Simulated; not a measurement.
A run for the program: R-PBE/def2-TZVPPD on SiH4 (SMILES [SiH4]). Files ending in .json are basis or fitting sets from the Basis Set Exchange.

Input:
```yaml
crystal:
  periodic: [false, false, false]
  atoms:
    - {symbol: Si, position_ang: [0.19509267, -0.00970973, 0.03556828]}
    - {symbol: H, position_ang: [-0.61411930, -1.17604210, 0.45011041]}
    - {symbol: H, position_ang: [-0.44401611, 1.23783362, 0.51022605]}
    - {symbol: H, position_ang: [0.27286745, 0.02523825, -1.44509722]}
    - {symbol: H, position_ang: [1.56163333, -0.11595340, 0.59032957]}
basis:
  gaussian:
    orbitals: def2-TZVPPD.json
hamiltonian:
  xc: {name: PBE}
scf: {lower_state_search: off}
```

Program output:

```
Functional definition: PBE
[...]
these checks for a lower state are left out or cut short: stability, starts, cluster_reference, orbital_swaps, neighbouring_geometries, increment
integrals: 0.02 GiB planned
541 factors; their error is unknown
mean field: 0.26 GiB planned
mean field evaluation 1: about -7937.3028 eV, gradient 1.4e1 eV
mean field evaluation 2: about -7937.9180 eV, gradient 8.1e0 eV
mean field evaluation 4: about -7938.1655 eV, gradient 1.4e-1 eV
mean field evaluation 8: about -7938.1517 eV, gradient 2.7e-1 eV
mean field -7938.15182090 eV, -291.7216987454 hartree, gradient 9.1e-6 eV, S^2 0.000000; 0 other end points of the search recorded, 0 dependent functions left out
reference -7938.15185527 eV, -291.7217000086 hartree; 9, 9 occupied and 107, 107 virtual orbitals, 541 factors
Total energy: -7938.15185527 eV, -291.7217000086 hartree
Checks for a lower state left out: stability, starts, cluster_reference, orbital_swaps, neighbouring_geometries, increment
```

The run converged.

Cost: very roughly 0.4 core-seconds.
